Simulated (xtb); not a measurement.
# doublet C4H7N+: levels of theory compared

Aim: a comparison of 3 runs (GFN2-xTB, GFN0-xTB, GFN1-xTB) of doublet C4H7N+. 

The calculation is run with xtb 6.7.1.

11 further runs of the same task are left out: 11 set aside as unsound or not needed.

**1. The molecule**

C4H7N+ has 12 atoms, charge +1, and is taken as a doublet. As SMILES of the parent species, `CC1=CC1N`. Geometry: relaxed at GFN2-xTB. This is one conformer, not always the lowest. That shape belongs to the parent species and isn't relaxed for this state.

Bond lengths: C1–C2 1.468 Å, C2–C3 1.303 Å, C2–C4 1.497 Å, C3–C4 1.497 Å, C4–N5 1.444 Å, C1–H6 1.090 Å, C1–H7 1.090 Å, C1–H8 1.088 Å, C3–H9 1.062 Å, C4–H10 1.098 Å, N5–H11 1.015 Å, N5–H12 1.015 Å. Some angles: C1–C2–C3 151.4°, C1–C2–C4 144.4°, C3–C2–C4 64.2°, C2–C3–C4 64.2°, C2–C4–C3 51.6°, C2–C4–N5 118.2°, C3–C4–N5 118.2°, C2–C1–H6 110.1°, C2–C1–H7 109.9°, C2–C1–H8 110.9°.

**2. Energy and gradient at GFN2-xTB (run 1)**

xcontrol

```
$chrg 1
$spin 1
$end
```

coord

```
$coord angs
    -1.2259200    -0.4591200     1.3352000  C
    -0.2378500     0.2595700     0.5208600  C
     0.2921800     1.3633100     0.0740700  C
     0.9028200     0.0952900    -0.4347800  C
     0.6049800    -0.3111200    -1.7885300  N
    -1.1553800    -0.1411900     2.3759300  H
    -2.2320100    -0.2349000     0.9814000  H
    -1.0656100    -1.5340000     1.2801500  H
     0.3217300     2.4231500     0.0200500  H
     1.8829300    -0.2136300    -0.0474900  H
     1.2812000     0.0745600    -2.4397700  H
     0.6309200    -1.3219200    -1.8770900  H
$end
```

Command:

```
xtb coord -I xcontrol --grad --gfn2 > xtb.out 2> xtb.err
```

The program printed:

```text
* xtb version 6.7.1
[...]
          :  # basis functions                  27          :
[...]
          :  # electrons                        27          :
[...]
          :  Hamiltonian                  GFN2-xTB          :
[...]
          :  net charge                          1          :
          :  unpaired electrons                  1          :
[...]
   *** convergence criteria satisfied after 14 iterations ***
[...]
         ::                     SUMMARY                     ::
         :::::::::::::::::::::::::::::::::::::::::::::::::::::
         :: total energy             -14.458288214790 Eh    ::
         :: gradient norm              0.088219508562 Eh/a0 ::
         :: HOMO-LUMO gap              4.767597108742 eV    ::
         ::.................................................::
         :: SCC energy               -14.705881504500 Eh    ::
         :: -> isotropic ES            0.097449242102 Eh    ::
         :: -> anisotropic ES         -0.012812875463 Eh    ::
         :: -> anisotropic XC          0.014132900297 Eh    ::
         :: -> dispersion             -0.004815161034 Eh    ::
         :: repulsion energy           0.247593289711 Eh    ::
         :: add. restraining           0.000000000000 Eh    ::
         :: total charge               1.000000000005 e     ::
         :::::::::::::::::::::::::::::::::::::::::::::::::::::
[...]
        14        1.0010           -0.6045982             -16.4520 (HOMO)
        15                         -0.4293923             -11.6844 (LUMO)
[...]
     #   Z          covCN         q      C6AA      α(0)
     1   6 C        3.752    -0.127    22.999     6.839
     2   6 C        2.937     0.090    26.002     8.363
     3   6 C        2.886     0.009    27.826     8.648
     4   6 C        3.785     0.038    19.943     6.361
     5   7 N        2.629    -0.201    25.373     7.481
     6   1 H        0.924     0.138     1.473     1.898
     7   1 H        0.925     0.167     1.282     1.770
     8   1 H        0.925     0.124     1.582     1.967
     9   1 H        0.927     0.148     1.407     1.855
    10   1 H        0.923     0.168     1.277     1.767
    11   1 H        0.860     0.225     0.987     1.556
    12   1 H        0.860     0.221     1.004     1.570
[...]
          | TOTAL ENERGY              -14.458288214790 Eh   |
          | GRADIENT NORM               0.088219508562 Eh/α |
          | HOMO-LUMO GAP               4.767597108742 eV   |
           -------------------------------------------------
[...]
```

Standard error:

```text
normal termination of xtb
```

Wall time 0.057 s (1 thread of Intel Xeon Platinum 8375C at 2.90GHz (Ice Lake), shared host).

**3. Energy and gradient at GFN0-xTB (run 2)**

geom.xyz

```xyz
12

C     -1.22592    -0.45912     1.33520
C     -0.23785     0.25957     0.52086
C      0.29218     1.36331     0.07407
C      0.90282     0.09529    -0.43478
N      0.60498    -0.31112    -1.78853
H     -1.15538    -0.14119     2.37593
H     -2.23201    -0.23490     0.98140
H     -1.06561    -1.53400     1.28015
H      0.32173     2.42315     0.02005
H      1.88293    -0.21363    -0.04749
H      1.28120     0.07456    -2.43977
H      0.63092    -1.32192    -1.87709
```

Command:

```
xtb geom.xyz --grad --json --chrg 1 -u 1 --gfn0 -P 1 > run.log
```

The program printed:

```text
* xtb version 6.7.1
[...]
          :  # basis functions                  34          :
[...]
          :  # electrons                        27          :
[...]
 Zeroth order Hamiltonian       ...        0 min,  0.000 sec ( 11.920%)
[...]
         ::                     SUMMARY                     ::
         :::::::::::::::::::::::::::::::::::::::::::::::::::::
         :: total energy             -13.401743464184 Eh    ::
         :: gradient norm              0.076089166205 Eh/a0 ::
         :: HOMO-LUMO gap              4.903784868101 eV    ::
         ::.................................................::
         :: H0 energy                -14.939420710852 Eh    ::
         :: repulsion energy           0.256432583920 Eh    ::
         :: electrostat energy         1.296357924911 Eh    ::
         :: -> Gsolv                   0.000000000000 Eh    ::
         ::    -> Gsasa                0.000000000000 Eh    ::
         ::    -> Gshift               0.000000000000 Eh    ::
         :: dispersion energy         -0.002407682569 Eh    ::
         :: short-range corr.         -0.012705579594 Eh    ::
         :: add. restraining           0.000000000000 Eh    ::
         :: total charge               1.000000000000 e     ::
         :::::::::::::::::::::::::::::::::::::::::::::::::::::
[...]
        14        1.0009           -0.4278135             -11.6414 (HOMO)
        15                         -0.2476027              -6.7376 (LUMO)
[...]
     #   Z          covCN         q      C6AA      α(0)
     1   6 C        3.752    -0.391    32.465     8.223
     2   6 C        2.937     0.111    26.936     8.485
     3   6 C        2.886    -0.113    32.531     9.321
     4   6 C        3.785     0.351    17.357     6.006
     5   7 N        2.629    -0.992    50.195    10.607
     6   1 H        0.924     0.250     0.879     1.466
     7   1 H        0.925     0.262     0.834     1.428
     8   1 H        0.925     0.243     0.906     1.488
     9   1 H        0.927     0.245     0.896     1.480
    10   1 H        0.923     0.109     1.703     2.041
    11   1 H        0.860     0.469     0.372     0.955
    12   1 H        0.860     0.456     0.389     0.977
[...]
          | TOTAL ENERGY              -13.401743464184 Eh   |
          | GRADIENT NORM               0.076089166205 Eh/α |
          | HOMO-LUMO GAP               4.903784868101 eV   |
           -------------------------------------------------
[...]
```

Standard error:

```text
normal termination of xtb
```

Run time: 0.044 s. Hardware: 1 thread of Intel Xeon Platinum 8375C at 2.90GHz (Ice Lake), shared host.

**4. Energy and forces at GFN1-xTB (run 3)**

in.coord

```
$coord angs
    -1.2259200    -0.4591200     1.3352000  C
    -0.2378500     0.2595700     0.5208600  C
     0.2921800     1.3633100     0.0740700  C
     0.9028200     0.0952900    -0.4347800  C
     0.6049800    -0.3111200    -1.7885300  N
    -1.1553800    -0.1411900     2.3759300  H
    -2.2320100    -0.2349000     0.9814000  H
    -1.0656100    -1.5340000     1.2801500  H
     0.3217300     2.4231500     0.0200500  H
     1.8829300    -0.2136300    -0.0474900  H
     1.2812000     0.0745600    -2.4397700  H
     0.6309200    -1.3219200    -1.8770900  H
$end
```

Command:

```
xtb --grad -c 1 --uhf 1 --json --gfn 1 -- in.coord > out.txt 2> xtb.err
```

The program printed:

```text
* xtb version 6.7.1
[...]
          :  # basis functions                  34          :
[...]
          :  # electrons                        27          :
[...]
          :  Hamiltonian                  GFN1-xTB          :
[...]
          :  net charge                          1          :
          :  unpaired electrons                  1          :
[...]
   *** convergence criteria satisfied after 15 iterations ***
[...]
         ::                     SUMMARY                     ::
         :::::::::::::::::::::::::::::::::::::::::::::::::::::
         :: total energy             -14.821793529004 Eh    ::
         :: gradient norm              0.082087991056 Eh/a0 ::
         :: HOMO-LUMO gap              4.820816300501 eV    ::
         ::.................................................::
         :: SCC energy               -15.056977628189 Eh    ::
         :: -> electrostatic           0.115047407927 Eh    ::
         :: repulsion energy           0.238761449011 Eh    ::
         :: dispersion energy         -0.003577349826 Eh    ::
         :: halogen bond corr.         0.000000000000 Eh    ::
         :: add. restraining           0.000000000000 Eh    ::
         :: total charge               1.000000000000 e     ::
         :::::::::::::::::::::::::::::::::::::::::::::::::::::
[...]
        14        1.0003           -0.6410781             -17.4446 (HOMO)
        15                         -0.4639164             -12.6238 (LUMO)
[...]
     #   Z sym  total        # sym  WBO       # sym  WBO       # sym  WBO
 ---------------------------------------------------------------------------
     1   6 C    3.982 --     2 C    1.089     8 H    0.967     6 H    0.937
                             7 H    0.902
     2   6 C    3.883 --     3 C    1.642     1 C    1.089     4 C    0.951
                             5 N    0.115
     3   6 C    3.868 --     2 C    1.642     4 C    0.999     9 H    0.956
                             5 N    0.162
     4   6 C    3.877 --     5 N    1.001     3 C    0.999     2 C    0.951
                            10 H    0.852
     5   7 N    3.212 --     4 C    1.001    12 H    0.917    11 H    0.911
                             3 C    0.162     2 C    0.115
     6   1 H    0.990 --     1 C    0.937
     7   1 H    0.985 --     1 C    0.902
     8   1 H    0.996 --     1 C    0.967
[...]
          | TOTAL ENERGY              -14.821793529004 Eh   |
          | GRADIENT NORM               0.082087991056 Eh/α |
          | HOMO-LUMO GAP               4.820816300501 eV   |
           -------------------------------------------------
[...]
```

Standard error:

```text
normal termination of xtb
```

Wall time 0.043 s (1 thread of Intel Xeon Platinum 8375C at 2.90GHz (Ice Lake), shared host).

**5. The series**

```tsv
run	level	energy (Eh)	HOMO energy (eV)	LUMO energy (eV)	dispersion energy (kJ/mol)	wall time
1	GFN2-xTB	-14.458288	-16.45	-11.68	-12.64	0.057 s
2	GFN0-xTB	-13.401743	-11.64	-6.74	-6.32	0.044 s
3	GFN1-xTB	-14.821794	-17.44	-12.62	-9.39	0.043 s
```

**6. Summary of results**

| quantity | value |
| --- | --- |
| run 3: total energy | -14.82179 Eh |
| run 3: HOMO energy (partly filled) | -17.44 eV |
| run 3: LUMO energy | -12.62 eV |
| run 3: dispersion energy | -9.39 kJ/mol |
| run 3: largest force on an atom | 2.375 eV/Å |

Force-field and semi-empirical energies have zeros of their own, so their totals don't compare. All runs together took 0.14 s, the longest 0.057 s.
